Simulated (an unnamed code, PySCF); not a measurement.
Breaking the O1–H2 bond in H2O (SMILES O) (multiplicity 1 held, fragments rigid). Energies count from the point at 0.963 Å.
Geometry at that point (charge 0, multiplicity 1):
```xyz
3

O     -0.0006     0.1169     0.0000
H     -0.7628    -0.4711     0.0000
H      0.7672    -0.4639     0.0000
```

Restricted levels (R-, RO-) in cc, def2 and unpolarised 6-31G sets keep to the state of the molecule at rest. U- levels take the lowest unrestricted solution at each point, which mixes spins at long bonds. Levels need not reach the same state.

Rows in 3-21G carry no dispersion term and start afresh at each structure.

Codes used: unnamed code (Gaussian orbitals); PySCF for 3-21G rows. Values without a source in brackets are computed.

**Question.** One of these levels gives 121.44 kcal/mol for the energy at R = 3.081 Å. Name it.
A) U-wB97X-V/cc-pVTZ
B) R-wB97X-V/cc-pVTZ
C) R-HF/3-21G

**Answer.** A, U-wB97X-V/cc-pVTZ. The others give 224.82 (R-HF/3-21G), 191.72 (R-wB97X-V/cc-pVTZ)

Doubts at one or more of the structures used: a restricted determinant that unrestricted orbitals would lower (R-HF/3-21G, R-wB97X-V/cc-pVTZ); a spin-contaminated determinant (U-wB97X-V/cc-pVTZ).

The unnamed code is an electronic-structure program.
